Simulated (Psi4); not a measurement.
# FNO-CCSD(T)/6-31G(d) (spherical functions, occ tolerance 0.0001, sweep point 3) run of SiHF (SMILES F[SiH])

What is the energy change on altering one bond length of SiHF at FNO-CCSD(T)/6-31G* (spherical functions, occ tolerance 0.0001, sweep point 3)? 

Program for the calculation: Psi4 1.11.

### Step 1. The molecule

SiHF has 3 atoms, charge 0, and is taken as a singlet. SMILES: `F[SiH]`. The shape is that of a PBE0-D4/def2-TZVP optimisation.

Bond lengths: F1–Si2 1.612 Å, Si2–H3 1.541 Å. Angles: F1–Si2–H3 96.3°.

### Step 2. The energy at FNO-CCSD(T)/6-31G(d) (spherical functions, occ tolerance 0.0001, sweep point 3)

The input, fhsi.in:

```
memory 1600 MB

molecule mol {
  0 1
  F     -1.090200     0.024400    -0.602300
  Si     0.186800     0.629400     0.173800
  H      0.892400    -0.718600     0.415300
  units angstrom
  symmetry c1
}

set reference rhf
set puream true
set scf_type pk
set num_frozen_docc 6
set occ_tolerance 0.0001

e, wfn = energy('fno-ccsd(t)/6-31G*', return_wfn=True)
```

Command:

```bash
$ psi4 fhsi.in fhsi.out -n 1
```

fhsi.out:

```text
[...]
  Running in c1 symmetry.
[...]
  Nuclear repulsion =   48.194575348987868
[...]
  Multiplicity = 1
[...]
  Nalpha       = 12
  Nbeta        = 12
[...]
    Number of basis functions: 34
[...]
   @RHF iter   1:  -388.89854594344087   -7.49062e-01   8.32746e-03 DIIS/ADIIS
[...]
   @RHF iter  10:  -388.92936557579583   -1.36424e-12   5.14549e-09 DIIS
[...]
    Orbital Energies [Eh]
    ---------------------
    Doubly Occupied:
       1A    -68.826854     2A    -26.281743     3A     -6.179265
       4A     -4.282047     5A     -4.281352     6A     -4.278809
       7A     -1.576702     8A     -0.748564     9A     -0.662444
      10A     -0.645572    11A     -0.560219    12A     -0.347947
[...]
  @RHF Final Energy:  -388.92936557579583
   => Energetics <=
    Nuclear Repulsion Energy =             48.1945753489878683
    One-Electron Energy =                -636.9048466032505758
    Two-Electron Energy =                 199.7809056784668371
    Total Energy =                       -388.9293655757958277
[...]
 Multipole Moments:
 ------------------------------------------------------------------------------------
     Multipole            Electronic (a.u.)      Nuclear  (a.u.)        Total (a.u.)
 ------------------------------------------------------------------------------------
 L = 1.  Multiply by 2.5417464519 to convert [e a0] to [Debye]
 Dipole X            :         -1.6573602            2.1060013            0.4486411
 Dipole Y            :          0.7717600           -0.6919729            0.0797871
 Dipole Z            :          0.0000000            0.0000000            0.0000000
 Magnitude           :                                                    0.4556806
[...]
      * MP2 total energy:                   -389.170609709173
[...]
      * MP2 total energy:                   -389.170609709173
[...]
      * MP3 total energy:                   -389.179379555928
[...]
      * CCSD total energy:                  -389.188732581529
[...]
      * CCSD(T) total energy                -389.193782516979
[...]
```

It took 3.3 s on 1 thread of Intel Xeon Platinum 8259CL at 2.50GHz (Skylake/Cascade Lake), shared host; peak memory 0.2 GiB.

### Step 3. The distorted shape, same level

The input, input.in:

```
memory 1.6 GB

molecule {
  0 1
  F     -1.728738    -0.278118    -0.990373
  Si     0.186800     0.629400     0.173800
  H      0.892400    -0.718600     0.415300
  units angstrom
  symmetry c1
}

set puream true
set scf_type pk
set num_frozen_docc 6
set occ_tolerance 0.0001

E, wfn = energy('fno-ccsd(t)/6-31G*', return_wfn=True)
```

Command:

```bash
$ psi4 input.in input.out -n 1
```

input.out:

```text
[...]
  Running in c1 symmetry.
[...]
  Nuclear repulsion =   33.964543371920776
[...]
  Multiplicity = 1
[...]
  Nalpha       = 12
  Nbeta        = 12
[...]
    Number of basis functions: 34
[...]
   @RHF iter   1:  -388.69686745660943   -1.01795e+00   1.36298e-02 DIIS/ADIIS
[...]
   @RHF iter  12:  -388.79870200858795   -8.64020e-12   8.10074e-09 DIIS
[...]
    Orbital Energies [Eh]
    ---------------------
    Doubly Occupied:
       1A    -68.905676     2A    -26.125563     3A     -6.252798
       4A     -4.354070     5A     -4.352208     6A     -4.351010
       7A     -1.357540     8A     -0.689018     9A     -0.476419
      10A     -0.465222    11A     -0.455097    12A     -0.400705
[...]
  @RHF Final Energy:  -388.79870200858795
   => Energetics <=
    Nuclear Repulsion Energy =             33.9645433719207759
    One-Electron Energy =                -609.1558390840034463
    Two-Electron Energy =                 186.3925937034947538
    Total Energy =                       -388.7987020085879522
[...]
 Multipole Moments:
 ------------------------------------------------------------------------------------
     Multipole            Electronic (a.u.)      Nuclear  (a.u.)        Total (a.u.)
 ------------------------------------------------------------------------------------
 L = 1.  Multiply by 2.5417464519 to convert [e a0] to [Debye]
 Dipole X            :         -0.5235633            2.8150479            2.2914846
 Dipole Y            :          1.1292225           -0.4033263            0.7258961
 Dipole Z            :         -0.0000000            0.0000000           -0.0000000
 Magnitude           :                                                    2.4037111
[...]
      * MP2 total energy:                   -389.052002541657
[...]
      * MP2 total energy:                   -389.052002541657
[...]
      * MP3 total energy:                   -389.056741314973
[...]
      * CCSD total energy:                  -389.070894979889
[...]
      * CCSD(T) total energy                -389.079146221205
[...]
```

Wall time 3.9 s (1 thread of Intel Xeon Platinum 8259CL at 2.50GHz (Skylake/Cascade Lake), shared host); peak memory 0.2 GiB.

### Step 4. Outcome

At FNO-CCSD(T)/6-31G* (spherical functions, occ tolerance 0.0001, sweep point 3), 6 core orbitals frozen:

| quantity | value |
| --- | --- |
| first shape: total energy | -389.19378 Eh |
| first shape: HOMO energy (Hartree–Fock orbitals) | -9.47 eV |
| first shape: LUMO energy (Hartree–Fock orbitals) | 0.69 eV |
| first shape: HOMO–LUMO gap (Hartree–Fock orbitals) | 10.16 eV |
| first shape: correlation energy (6 core orbitals frozen) | -264.4 mEh |
| first shape: (T) correction | -5.05 mEh |
| first shape: T1 diagnostic | 0.017 |
| distorted shape: total energy | -389.07915 Eh |
| distorted shape: HOMO energy (Hartree–Fock orbitals) | -10.90 eV |
| distorted shape: LUMO energy (Hartree–Fock orbitals) | -0.91 eV |
| distorted shape: HOMO–LUMO gap (Hartree–Fock orbitals) | 9.99 eV |
| distorted shape: correlation energy (6 core orbitals frozen) | -280.4 mEh |
| distorted shape: (T) correction | -8.25 mEh |
| distorted shape: T1 diagnostic | 0.036 |
| energy change with the F1–Si2 bond stretched from 1.612 to 2.418 Å | 3.119 eV |

**Reading.** With the F1–Si2 bond stretched from 1.612 to 2.418 Å the energy rises by 3.12 eV (72 kcal/mol). The first shape isn't relaxed at this level, so the change isn't measured from a minimum. A restricted reference can't describe the breaking bond well at this length. The triples (first shape) make up 1.9 % of the correlation energy. The T1 diagnostic (distorted shape) of 0.036 is above the customary mark for such species, so a single reference may not serve. The triples (distorted shape) make up 2.9 % of the correlation energy.
